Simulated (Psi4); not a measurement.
# HSE06/cc-pVDZ run of C3H6O (propionaldehyde), part 2 of 2

Psi4 1.11. Earlier steps stand in the parts before.

**3. The triplet**

The input, job.json:

```json
{
 "schema_name": "qcschema_input",
 "schema_version": 1,
 "molecule": {
  "schema_name": "qcschema_molecule",
  "schema_version": 2,
  "symbols": ["C", "C", "C", "O", "H", "H", "H", "H", "H", "H"],
  "geometry": [-1.33735918, 1.04182491, 1.38804163, 0.01887836, -1.15522737, 0.11207966, 1.70950294, -0.26108456, -1.97720155, 1.65702525, -1.01451837, -4.11480305, -2.44003327, 0.38410573, 3.00086619, 0.00487549, 2.45201413, 2.07881212, -2.6253965, 1.98132115, 0.07770554, -1.30007488, -2.54485638, -0.65184213, 1.22854875, -2.11518935, 1.4972678, 3.08407083, 1.23157231, -1.41090732],
  "molecular_charge": 0,
  "molecular_multiplicity": 3,
  "fix_symmetry": "c1"
 },
 "driver": "gradient",
 "model": {
  "method": "hse06",
  "basis": "cc-pVDZ"
 },
 "keywords": {
  "reference": "uks",
  "puream": true,
  "e_convergence": 1e-09,
  "d_convergence": 1e-08,
  "scf_type": "pk",
  "dft_radial_points": 99,
  "dft_spherical_points": 590,
  "maxiter": 100
 }
}
```

Started as:

```
psi4 --qcschema job.json -n 1 --memory 2200MB
```

stdout:

```text
Psi4 1.11 release

gradient() will perform analytic gradient computation.

   => Loading Basis Set <=

    Name: CC-PVDZ
    Role: ORBITAL
    Keyword: BASIS

         ---------------------------------------------------------
                                   SCF
                              UKS Reference
                        1 Threads,   2098 MiB Core
         ---------------------------------------------------------

  ==> Geometry <==

    Molecular point group: c1
    Full point group: C1

    Geometry (in Bohr), charge = 0, multiplicity = 3:

       Center              X                  Y                   Z               Mass
    ------------   -----------------  -----------------  -----------------  -----------------
         C           -1.839276332544     1.374707781773     2.540882821682    12.000000000000
         C           -0.483038792544    -0.822344498227     1.264920851682    12.000000000000
         C            1.207585787456     0.071798311773    -0.824360358318    12.000000000000
         O            1.155108097456    -0.681635498227    -2.961961858318    15.994914619570
         H           -2.941950422544     0.716988601773     4.153707381682     1.007825032230
         H           -0.497041662544     2.784897001773     3.231653311682     1.007825032230
         H           -3.127313652544     2.314204021773     1.230546731682     1.007825032230
         H           -1.801992032544    -2.211973508227     0.500999061682     1.007825032230
         H            0.726631597456    -1.782306478227     2.650108991682     1.007825032230
         H            2.582153677456     1.564455181773    -0.258066128318     1.007825032230

  Running in c1 symmetry.

  Rotational constants: A =      0.87409  B =      0.14551  C =      0.14006 [cm^-1]
  Rotational constants: A =  26204.66736  B =   4362.35110  C =   4198.84120 [MHz]
  Nuclear repulsion =  117.065189277501304

  Charge       = 0
  Multiplicity = 3
  Electrons    = 32
  Nalpha       = 17
  Nbeta        = 15

  ==> Algorithm <==

  SCF Algorithm Type is PK.
  DIIS enabled.
  MOM disabled.
  Fractional occupation disabled.
  Guess Type is SAD.
  Energy threshold   = 1.00e-09
  Density threshold  = 1.00e-08
  Integral threshold = 1.00e-12

  ==> Primary Basis <==

  Basis Set: CC-PVDZ
    Blend: CC-PVDZ
    Number of shells: 42
    Number of basis functions: 86
    Number of Cartesian functions: 90
    Spherical Harmonics?: true
    Max angular momentum: 2

  ==> DFT Potential <==

   => LibXC <=

    Version 7.1.2

   => Composite Functional: HSE06 <=

    HSE06 Hyb-GGA Exchange-Correlation Functional

    Deriv               =              1
    GGA                 =           TRUE
    Meta                =          FALSE

    Exchange Hybrid     =           TRUE
    MP2 Hybrid          =          FALSE

   => Exchange Functionals <=

    1.0000   short-range part of the PBE (default w=0 gives PBEh) [omega = 0.1100]
    -0.2500   short-range part of the PBE (default w=0 gives PBEh) [omega = 0.1100]

   => Exact (HF) Exchange <=

    -0.2500            HF,LR [omega = 0.1100]
    0.2500               HF

   => Correlation Functionals <=

    1.0000   Perdew, Burke & Ernzerhof

   => LibXC Density Thresholds  <==

    XC_HYB_GGA_XC_HSE06:  1.00E-15

   => Molecular Quadrature <=

    Radial Scheme          =       TREUTLER
    Pruning Scheme         =           NONE
    Nuclear Scheme         =       TREUTLER

    Blocking Scheme        =         OCTREE
    BS radius alpha        =              1
    Pruning alpha          =              1
    Radial Points          =             99
    Spherical Points       =            590
    Total Points           =         549989
    Total Blocks           =           3905
    Max Points             =            256
    Max Functions          =             86
    Weights Tolerance      =       1.00E-15

  ==> Integral Setup <==

  Using in-core PK algorithm.
   Calculation information:
      Number of atoms:                  10
      Number of AO shells:              42
      Number of primitives:            118
      Number of atomic orbitals:        90
      Number of basis functions:        86

      Integral cutoff                 1.00e-12
      Number of threads:                 1

  Performing in-core PK
  Using 20998233 doubles for integral storage.
  We computed 399972 shell quartets total.
  Whereas there are 408156 unique shell quartets.

  Computing range-separated integrals for PK
  We computed 399972 wK shell quartets total.
  Whereas there are 408156 wK unique shell quartets.

  ==> DiskJK: Disk-Based J/K Matrices <==

    J tasked:                  Yes
    K tasked:                  Yes
    wK tasked:                 Yes
    Omega:               1.100E-01
    Memory [MiB]:              417
    Schwarz Cutoff:          1E-12

  Cached 50.0% of DFT collocation blocks in 0.613 [GiB].

  Minimum eigenvalue in the overlap matrix is 4.5994148373E-03.
  Reciprocal condition number of the overlap matrix is 8.0352502024E-04.
    Using symmetric orthogonalization.

  ==> Pre-Iterations <==

  SCF Guess: Superposition of Atomic Densities via on-the-fly atomic UHF (no occupation information).

   -------------------------
    Irrep   Nso     Nmo
   -------------------------
     A         86      86
   -------------------------
    Total      86      86
   -------------------------

  ==> Iterations <==

                        Total Energy        Delta E     RMS |[F,P]|

   @UKS iter SAD:  -192.38402007244383   -1.92384e+02   0.00000e+00
   @UKS iter   1:  -192.52765878589724   -1.43639e-01   8.23312e-03 DIIS/ADIIS
   @UKS iter   2:  -192.41457629998584    1.13082e-01   9.65935e-03 DIIS/ADIIS
   @UKS iter   3:  -192.79920974616812   -3.84633e-01   1.70363e-03 DIIS/ADIIS
   @UKS iter   4:  -192.80715303959130   -7.94329e-03   6.21129e-04 DIIS/ADIIS
   @UKS iter   5:  -192.80842508874548   -1.27205e-03   1.97843e-04 DIIS/ADIIS
   @UKS iter   6:  -192.80855753155603   -1.32443e-04   6.22563e-05 DIIS
   @UKS iter   7:  -192.80857707982454   -1.95483e-05   1.81380e-05 DIIS
   @UKS iter   8:  -192.80857919967266   -2.11985e-06   4.98227e-06 DIIS
   @UKS iter   9:  -192.80857939526959   -1.95597e-07   1.48516e-06 DIIS
   @UKS iter  10:  -192.80857942073240   -2.54628e-08   5.89845e-07 DIIS
   @UKS iter  11:  -192.80857942453977   -3.80737e-09   3.32152e-07 DIIS
   @UKS iter  12:  -192.80857942443851    1.01267e-10   1.02408e-07 DIIS
   @UKS iter  13:  -192.80857942464394   -2.05432e-10   4.39386e-08 DIIS
   @UKS iter  14:  -192.80857942469009   -4.61569e-11   3.11080e-08 DIIS
   @UKS iter  15:  -192.80857942470675   -1.66551e-11   8.05474e-09 DIIS
  Energy and wave function converged.

  ==> Post-Iterations <==

   Electrons on quadrature grid:
      Nalpha   =   16.9999989868 ; deviation = -1.013e-06
      Nbeta    =   14.9999992397 ; deviation = -7.603e-07
      Ntotal   =   31.9999982265 ; deviation = -1.774e-06

   @Spin Contamination Metric:   5.762645313E-03
   @S^2 Expected:                2.000000000E+00
   @S^2 Observed:                2.005762645E+00
   @S   Expected:                1.000000000E+00
   @S   Observed:                1.000000000E+00

    Orbital Energies [Eh]
    ---------------------

    Alpha Occupied:

       1A    -19.264815     2A    -10.243311     3A    -10.243010
       4A    -10.216047     5A     -1.121900     6A     -0.799743
       7A     -0.666915     8A     -0.589349     9A     -0.508898
      10A     -0.477780    11A     -0.460619    12A     -0.428365
      13A     -0.392742    14A     -0.374118    15A     -0.351896
      16A     -0.314718    17A     -0.111275

    Alpha Virtual:

      18A      0.064637    19A      0.086300    20A      0.105286
      21A      0.123664    22A      0.136724    23A      0.143967
      24A      0.198788    25A      0.245583    26A      0.267003
      27A      0.409764    28A      0.413386    29A      0.446163
      30A      0.474213    31A      0.499596    32A      0.565876
      33A      0.589200    34A      0.613190    35A      0.632666
      36A      0.648023    37A      0.658200    38A      0.669457
      39A      0.676335    40A      0.701277    41A      0.703862
      42A      0.806056    43A      0.860773    44A      0.878697
      45A      0.953978    46A      1.023822    47A      1.090968
      48A      1.103220    49A      1.152676    50A      1.189685
      51A      1.255825    52A      1.367533    53A      1.417734
      54A      1.486102    55A      1.502688    56A      1.562073
      57A      1.586454    58A      1.596947    59A      1.623837
      60A      1.632116    61A      1.671488    62A      1.682501
      63A      1.685267    64A      1.704801    65A      1.722709
      66A      1.755574    67A      1.823693    68A      1.907268
      69A      2.009907    70A      2.035213    71A      2.060112
      72A      2.174196    73A      2.205946    74A      2.262005
      75A      2.278490    76A      2.413411    77A      2.432863
      78A      2.486083    79A      2.529549    80A      2.556128
      81A      2.623692    82A      2.666757    83A      2.780804
      84A      3.054300    85A      3.291942    86A      3.414064

    Beta Occupied:

       1A    -19.234895     2A    -10.241022     3A    -10.231374
       4A    -10.215078     5A     -1.057971     6A     -0.786016
       7A     -0.648374     8A     -0.550605     9A     -0.470646
      10A     -0.445985    11A     -0.423238    12A     -0.392758
      13A     -0.364454    14A     -0.355969    15A     -0.340356

    Beta Virtual:

      16A     -0.160234    17A      0.020460    18A      0.073610
      19A      0.095480    20A      0.109728    21A      0.132344
      22A      0.145291    23A      0.149059    24A      0.209631
      25A      0.260437    26A      0.287151    27A      0.416419
      28A      0.422166    29A      0.459494    30A      0.514180
      31A      0.526264    32A      0.588212    33A      0.601680
      34A      0.624168    35A      0.640357    36A      0.654819
      37A      0.663567    38A      0.680709    39A      0.687896
      40A      0.708515    41A      0.720766    42A      0.818646
      43A      0.878412    44A      0.892365    45A      0.992761
      46A      1.072882    47A      1.112164    48A      1.135673
      49A      1.169856    50A      1.193809    51A      1.271681
      52A      1.380786    53A      1.418951    54A      1.503705
      55A      1.525499    56A      1.577494    57A      1.601547
      58A      1.612136    59A      1.627618    60A      1.641371
      61A      1.680662    62A      1.690477    63A      1.693012
      64A      1.714168    65A      1.744552    66A      1.776595
      67A      1.841384    68A      1.922399    69A      2.023214
      70A      2.040695    71A      2.072801    72A      2.179777
      73A      2.211855    74A      2.266776    75A      2.300487
      76A      2.429979    77A      2.440858    78A      2.517210
      79A      2.539255    80A      2.563581    81A      2.671473
      82A      2.723623    83A      2.826697    84A      3.090379
      85A      3.344865    86A      3.453023

    Final Occupation by Irrep:
              A
    DOCC [    15 ]
    SOCC [     2 ]
    NA   [    17 ]
    NB   [    15 ]

  @UKS Final Energy:  -192.80857942470675

   => Energetics <=

    Nuclear Repulsion Energy =            117.0651892775013039
    One-Electron Energy =                -492.3336453439861202
    Two-Electron Energy =                 203.3823048919514349
    DFT Exchange-Correlation Energy =     -20.9224282501733647
    Empirical Dispersion Energy =           0.0000000000000000
    VV10 Nonlocal Energy =                  0.0000000000000000
    Total Energy =                       -192.8085794247067497

  UHF NO Occupations:
  HONO-2 :   15  A 1.9989115
  HONO-1 :   16  A 1.0000000
  HONO-0 :   17  A 1.0000000
  LUNO+0 :   18  A 0.0010885
  LUNO+1 :   19  A 0.0006969
  LUNO+2 :   20  A 0.0006471
  LUNO+3 :   21  A 0.0002762

Computation Completed

Properties will be evaluated at   0.000000,   0.000000,   0.000000 [a0]

Properties computed using the SCF density matrix

 Multipole Moments:

 ------------------------------------------------------------------------------------
     Multipole            Electronic (a.u.)      Nuclear  (a.u.)        Total (a.u.)
 ------------------------------------------------------------------------------------

 L = 1.  Multiply by 2.5417464519 to convert [e a0] to [Debye]
 Dipole X            :          2.4326276           -2.5070237           -0.0743961
 Dipole Y            :         -1.5340671            1.6781504            0.1440834
 Dipole Z            :         -5.1075294            5.7019144            0.5943850
 Magnitude           :                                                    0.6161074

 ------------------------------------------------------------------------------------

	total time  =         52 seconds =       0.87 minutes

         ------------------------------------------------------------
                                   SCF GRAD
         ------------------------------------------------------------

  ==> Geometry <==

    Molecular point group: c1
    Full point group: C1

    Geometry (in Bohr), charge = 0, multiplicity = 3:

       Center              X                  Y                   Z               Mass
    ------------   -----------------  -----------------  -----------------  -----------------
         C           -1.839276332544     1.374707781773     2.540882821682    12.000000000000
         C           -0.483038792544    -0.822344498227     1.264920851682    12.000000000000
         C            1.207585787456     0.071798311773    -0.824360358318    12.000000000000
         O            1.155108097456    -0.681635498227    -2.961961858318    15.994914619570
         H           -2.941950422544     0.716988601773     4.153707381682     1.007825032230
         H           -0.497041662544     2.784897001773     3.231653311682     1.007825032230
         H           -3.127313652544     2.314204021773     1.230546731682     1.007825032230
         H           -1.801992032544    -2.211973508227     0.500999061682     1.007825032230
         H            0.726631597456    -1.782306478227     2.650108991682     1.007825032230
         H            2.582153677456     1.564455181773    -0.258066128318     1.007825032230

  Nuclear repulsion =  117.065189277501304

  ==> Basis Set <==

  Basis Set: CC-PVDZ
    Blend: CC-PVDZ
    Number of shells: 42
    Number of basis functions: 86
    Number of Cartesian functions: 90
    Spherical Harmonics?: true
    Max angular momentum: 2

  ==> DirectJKGrad: Integral-Direct SCF Gradients <==

    Gradient:                    1
    J tasked:                  Yes
    K tasked:                  Yes
    wK tasked:                 Yes
    Omega:               1.100E-01
    Integrals threads:           1
    Schwarz Cutoff:          1E-12

  ==> DFT Potential <==

   => LibXC <=

    Version 7.1.2

   => Composite Functional: HSE06 <=

    HSE06 Hyb-GGA Exchange-Correlation Functional

    Deriv               =              1
    GGA                 =           TRUE
    Meta                =          FALSE

    Exchange Hybrid     =           TRUE
    MP2 Hybrid          =          FALSE

   => Exchange Functionals <=

    1.0000   short-range part of the PBE (default w=0 gives PBEh) [omega = 0.1100]
    -0.2500   short-range part of the PBE (default w=0 gives PBEh) [omega = 0.1100]

   => Exact (HF) Exchange <=

    -0.2500            HF,LR [omega = 0.1100]
    0.2500               HF

   => Correlation Functionals <=

    1.0000   Perdew, Burke & Ernzerhof

   => LibXC Density Thresholds  <==

    XC_HYB_GGA_XC_HSE06:  1.00E-15

   => Molecular Quadrature <=

    Radial Scheme          =       TREUTLER
    Pruning Scheme         =           NONE
    Nuclear Scheme         =       TREUTLER

    Blocking Scheme        =         OCTREE
    BS radius alpha        =              1
    Pruning alpha          =              1
    Radial Points          =             99
    Spherical Points       =            590
    Total Points           =         549989
    Total Blocks           =           3905
    Max Points             =            256
    Max Functions          =             86
    Weights Tolerance      =       1.00E-15

  -Total Gradient:
     Atom            X                  Y                   Z
    ------   -----------------  -----------------  -----------------
       1        0.000325082743     0.004895305026     0.003789640779
       2        0.000790143094    -0.004799717663    -0.006971920122
       3       -0.013060793667    -0.059427134260    -0.128017106819
       4        0.002726304229     0.048314762557     0.134634979048
       5        0.004165580498     0.003062903614    -0.006939072044
       6       -0.003919316024    -0.003060941855    -0.001442670407
       7        0.003018660452    -0.002942498264     0.003861140707
       8        0.004289204891     0.003568291786     0.001287817614
       9        0.000287965715     0.006062543386    -0.006401695748
      10        0.001380211330     0.004326231948     0.006206604699

	total time  =         10 seconds =       0.17 minutes

    Psi4 run time: 0:01:02.76
```

Run time: 64 s. Hardware: 1 thread of Intel Xeon 6975P-C (Granite Rapids), shared host; peak memory 1.1 GiB.

**4. Results**

What follows sums up all 2 parts.

At HSE06/cc-pVDZ:

| quantity | value |
| --- | --- |
| singlet: total energy | -192.94142 Eh |
| singlet: dipole moment | 2.65 D |
| singlet: HOMO energy | -6.71 eV |
| singlet: LUMO energy | -0.76 eV |
| singlet: HOMO–LUMO gap | 5.95 eV |
| singlet: largest force on an atom | 0.533 eV/Å |
| triplet: total energy | -192.80858 Eh |
| triplet: dipole moment | 1.57 D |
| triplet: HOMO energy (highest over α and β) | -3.03 eV |
| triplet: ⟨S²⟩ | 2.006 |
| triplet: largest force on an atom | 7.357 eV/Å |
| vertical energy of the triplet above the singlet | 3.615 eV |

At this shape the triplet lies 3.61 eV (349 kJ/mol) above the singlet. The largest force (singlet) is 0.53 eV/Å: the shape isn't a stationary point for this species at this level.
